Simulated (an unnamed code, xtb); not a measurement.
GFN1-xTB against PBE0-D3(BJ) for dimethylamine (SMILES CNC), multiplicity 1. Each level is taken at its own relaxed geometries (xtb for GFN1-xTB, GFN2-xTB; the unnamed code for the rest; where no basis is named, def2-TZVP; correlated levels with the program's default frozen cores; DFT functionals carry a dispersion term only where D3 is named; B3LYP without a tag has the VWN-RPA local term).

The structure compared is the lowest at PBE0-D3(BJ) among those that both levels reach and that pass the checks made (modes over 15 cm⁻¹, clear bonding, no singlet with degenerate open orbitals and, where defined, T1 under 0.022 for singlets or 0.03 for open shells and <S²> within 0.1 of the pure value). Its geometry at PBE0-D3(BJ):

```xyz
10

C      1.1147    -0.4141     0.2136
N     -0.1954    -0.5719    -0.3745
C     -1.0084     0.6160    -0.2523
H      1.6685    -1.3527     0.1480
H      1.0969    -0.0948     1.2700
H      1.6762     0.3402    -0.3456
H     -0.6697    -1.3570     0.0512
H     -0.5602     1.4252    -0.8363
H     -1.1182     0.9798     0.7840
H     -2.0046     0.4295    -0.6581
```
Charge 0, spin multiplicity 1.

| quantity | GFN1-xTB | GFN2-xTB | B3LYP/6-31G* | HF/STO-3G | PBE0-D3(BJ) | MP2/6-31G* | MP2 | GFN1-xTB − PBE0-D3(BJ) |
|---|---|---|---|---|---|---|---|---|
| mean C–H bond (Å) | 1.093 | 1.094 | 1.100 | 1.090 | 1.097 | 1.097 | 1.094 | -0.003 |
| mean N–C bond (Å) | 1.462 | 1.448 | 1.457 | 1.485 | 1.445 | 1.458 | 1.454 | +0.018 |
| mean N–H bond (Å) | 1.020 | 1.016 | 1.018 | 1.034 | 1.011 | 1.019 | 1.014 | +0.009 |
| highest mode (cm⁻¹) | 3391 | 3351 | 3495 | 3973 | 3560 | 3545 | 3534 | -169 |
| harmonic zero-point energy (kcal/mol) | 57.02 | 56.68 | 58.36 | 68.87 | 58.06 | 59.76 | 58.70 | -1.04 |

The ab initio and DFT runs are restricted. MP2 started from a stationary point reached with PBE0-D3(BJ)/def2-TZVP. Only some starts were tried; other isomers or loose complexes may lie lower. Modes are matched by rank, not by symmetry. 

PBE0-D3(BJ) is itself an approximate functional, so these are differences between two approximations. Differences are taken before rounding.
Bonds are judged by distance (1.2 times the sum of covalent radii, 1.32 for bridging hydrogen, 1.5 where pieces are held stiffly; atoms across a flat four-ring of two O, N, S or halogen bridges, and doubly bridged s-block atoms, are not joined).
